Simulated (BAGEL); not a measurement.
# C2H5B+ (SMILES B[CH+][CH2]) at ROHF/def2-SVPD (density fitting with qzvpp-jkfit)

Aim: the energy change on altering one bond length of C2H5B+ at ROHF/def2-SVPD (density fitting with qzvpp-jkfit), from 2 runs. 

The results are computed with BAGEL 1.2.2.

1 further run of the same task is left out (it didn't finish). Runs told in other sessions of the task aren't counted.

## 1. The system as given

C2H5B+ has 8 atoms, charge +1, and is taken as a doublet. SMILES: `B[CH+][CH2]`. The shape is that of a GFN2-xTB optimisation. This is one conformer, not always the lowest.

Bond lengths: B1–C2 1.512 Å, C2–C3 1.337 Å, B1–H4 1.176 Å, B1–H5 1.167 Å, C2–H6 1.102 Å, C3–H7 1.085 Å, C3–H8 1.087 Å. Angles: B1–C2–C3 135.1°, B1–C2–H6 106.7°, C3–C2–H6 118.1°, C2–B1–H4 115.3°, C2–B1–H5 127.0°, C2–C3–H7 122.9°, C2–C3–H8 122.6°, H4–B1–H5 117.6°, H7–C3–H8 114.4°.

## 2. A single-point energy at ROHF/def2-SVPD (density fitting with qzvpp-jkfit)

input.json reads:

```json
{ "bagel": [

{
  "title": "molecule",
  "basis": "def2-svpd.json",
  "df_basis": "qzvpp-jkfit",
  "angstrom": true,
  "geometry": [
    { "atom": "B", "xyz": [   -0.894150,    0.775980,   -0.610660 ] },
    { "atom": "C", "xyz": [    0.137510,    0.177030,    0.318180 ] },
    { "atom": "C", "xyz": [    0.827730,   -0.967230,    0.355970 ] },
    { "atom": "H", "xyz": [   -1.996510,    0.402290,   -0.443950 ] },
    { "atom": "H", "xyz": [   -0.718060,    1.598940,   -1.419310 ] },
    { "atom": "H", "xyz": [    0.365890,    0.945590,    1.074650 ] },
    { "atom": "H", "xyz": [    0.469990,   -1.887060,   -0.094730 ] },
    { "atom": "H", "xyz": [    1.807600,   -1.045530,    0.819850 ] }
  ]
},
{
  "title": "rohf",
  "charge": 1,
  "nopen": 1
},
{
  "title": "print",
  "file": "orbitals.molden",
  "orbitals": true
}

]}
```

The basis set def2-SVPD is read from a file made from the Basis Set Exchange's data (not shown).

Run with:

```sh
$ BAGEL_NUM_THREADS=1 BAGEL input.json > input.out
```

Log:

```text
* using 1 threads per process

  ===============================================================
  ===============================================================

  *** Geometry ***

  { "atom" : "B", "xyz" : [     -1.689699,      1.466390,     -1.153980 ] },
  { "atom" : "C", "xyz" : [      0.259856,      0.334538,      0.601273 ] },
  { "atom" : "C", "xyz" : [      1.564183,     -1.827800,      0.672686 ] },
  { "atom" : "H", "xyz" : [     -3.772857,      0.760218,     -0.838944 ] },
  { "atom" : "H", "xyz" : [     -1.356937,      3.021559,     -2.682107 ] },
  { "atom" : "H", "xyz" : [      0.691432,      1.786906,      2.030794 ] },
  { "atom" : "H", "xyz" : [      0.888152,     -3.566027,     -0.179014 ] },
  { "atom" : "H", "xyz" : [      3.415869,     -1.975765,      1.549292 ] },

  Number of auxiliary basis functions:      315

  Since a DF basis is specified, we compute 2- and 3-index integrals:
    o Being stored without compression. Storage requirement is 0.025 GB

  Number of basis functions:      100
  Number of electrons      :       22

    * METHOD: MOLECULE                             0.10

  *** Open-shell HF ***

  === Nuclear Repulsion ===
    57.8489036464

      * DIIS with orbital gradients will be used.

  === ROHF iteration (def2-svpd.json) ===
      0       -102.77971493          0.02085005           0.05
      1       -102.86178751          0.00839759           0.05
      2       -102.87548204          0.00329512           0.05
      3       -102.88044308          0.00215499           0.05
      4       -102.88293814          0.00104506           0.05
      5       -102.88406754          0.00048853           0.05
      6       -102.88434832          0.00023167           0.05
      7       -102.88440946          0.00013539           0.05
      8       -102.88442598          0.00006391           0.05
      9       -102.88442846          0.00003340           0.05
     10       -102.88443119          0.00001551           0.05
     11       -102.88443178          0.00000592           0.05
     12       -102.88443236          0.00000241           0.05
     13       -102.88443233          0.00000113           0.05
     14       -102.88443241          0.00000065           0.06
     15       -102.88443238          0.00000020           0.05
     16       -102.88443240          0.00000006           0.05
     17       -102.88443241          0.00000002           0.05
     18       -102.88443241          0.00000001           0.05
    * SCF iteration converged.

    * S^2 (ROHF) is 0.7500

    * Permanent dipole moment:
           (   -0.477312,     0.299358,    -0.340874) a.u.

    * METHOD: ROHF                                 1.00

    * METHOD: PRINT                                0.02

  ===============================================================
```

It took 1.4 s on 1 thread of Arm Neoverse V2, shared host.

## 3. The distorted shape

job.json reads:

```json
{ "bagel" : [

{
  "title" : "molecule",
  "basis" : "def2-svpd.json",
  "df_basis" : "qzvpp-jkfit",
  "angstrom" : true,
  "geometry" : [
    { "atom" : "B", "xyz" : [      -1.384062,       0.815128,      -0.842589 ] },
    { "atom" : "C", "xyz" : [      -0.352402,       0.216178,       0.086251 ] },
    { "atom" : "C", "xyz" : [       0.337818,      -0.928082,       0.124041 ] },
    { "atom" : "H", "xyz" : [      -2.486422,       0.441438,      -0.675879 ] },
    { "atom" : "H", "xyz" : [      -1.207972,       1.638088,      -1.651239 ] },
    { "atom" : "H", "xyz" : [      -0.124022,       0.984738,       0.842721 ] },
    { "atom" : "H", "xyz" : [      -0.019922,      -1.847912,      -0.326659 ] },
    { "atom" : "H", "xyz" : [       1.807600,      -1.045530,       0.819850 ] }
  ]
},

{
  "title" : "rohf",
  "charge" : 1,
  "nopen" : 1
},

{
  "title" : "print",
  "file" : "orbitals.molden",
  "orbitals" : true
}

]}
```

The basis set def2-SVPD is read from a file made from the Basis Set Exchange's data (not shown).

Run with:

```sh
$ BAGEL_NUM_THREADS=1 BAGEL job.json > job.out
```

Log:

```text
* using 1 threads per process

  ===============================================================
  ===============================================================

  *** Geometry ***

  { "atom" : "B", "xyz" : [     -2.615498,      1.540369,     -1.592262 ] },
  { "atom" : "C", "xyz" : [     -0.665943,      0.408517,      0.162991 ] },
  { "atom" : "C", "xyz" : [      0.638384,     -1.753821,      0.234404 ] },
  { "atom" : "H", "xyz" : [     -4.698657,      0.834197,     -1.277226 ] },
  { "atom" : "H", "xyz" : [     -2.282736,      3.095538,     -3.120389 ] },
  { "atom" : "H", "xyz" : [     -0.234368,      1.860885,      1.592512 ] },
  { "atom" : "H", "xyz" : [     -0.037647,     -3.492048,     -0.617296 ] },
  { "atom" : "H", "xyz" : [      3.415869,     -1.975765,      1.549292 ] },

  Number of auxiliary basis functions:      315

  Since a DF basis is specified, we compute 2- and 3-index integrals:
    o Being stored without compression. Storage requirement is 0.025 GB

  Number of basis functions:      100
  Number of electrons      :       22

    * METHOD: MOLECULE                             0.10

  *** Open-shell HF ***

  === Nuclear Repulsion ===
    56.4015690901

      * DIIS with orbital gradients will be used.

  === ROHF iteration (def2-svpd.json) ===
      0       -102.68553816          0.02148330           0.04
      1       -102.76886711          0.00962589           0.05
      2       -102.78395960          0.00425582           0.05
      3       -102.78923890          0.00254608           0.05
      4       -102.79315843          0.00136540           0.05
      5       -102.79525699          0.00074002           0.05
      6       -102.79592325          0.00035950           0.05
      7       -102.79608635          0.00016048           0.05
      8       -102.79612361          0.00004727           0.05
      9       -102.79612142          0.00001967           0.05
     10       -102.79612383          0.00001429           0.05
     11       -102.79612359          0.00000653           0.05
     12       -102.79612367          0.00000427           0.05
     13       -102.79612377          0.00000212           0.05
     14       -102.79612384          0.00000126           0.05
     15       -102.79612386          0.00000038           0.05
     16       -102.79612386          0.00000017           0.05
     17       -102.79612388          0.00000008           0.05
     18       -102.79612387          0.00000003           0.05
     19       -102.79612388          0.00000001           0.05
     20       -102.79612388          0.00000001           0.05
    * SCF iteration converged.

    * S^2 (ROHF) is 0.7500

    * Permanent dipole moment:
           (   -0.656807,     0.347983,    -0.430217) a.u.

    * METHOD: ROHF                                 1.10

    * METHOD: PRINT                                0.02

  ===============================================================
```

It took 1.5 s on 1 thread of Arm Neoverse V2, shared host.

## 4. Outcome

Level: ROHF/def2-SVPD (density fitting with qzvpp-jkfit).

| quantity | value |
| --- | --- |
| first shape: total energy | -102.88443 Eh |
| first shape: ⟨S²⟩ | 0.750 |
| distorted shape: total energy | -102.79612 Eh |
| distorted shape: ⟨S²⟩ | 0.750 |
| energy change with the C3–H8 bond stretched from 1.087 to 1.630 Å | 2.403 eV |

With the C3–H8 bond stretched from 1.087 to 1.630 Å the energy rises by 2.40 eV (55 kcal/mol). The first shape isn't relaxed at this level, so the change isn't measured from a minimum.
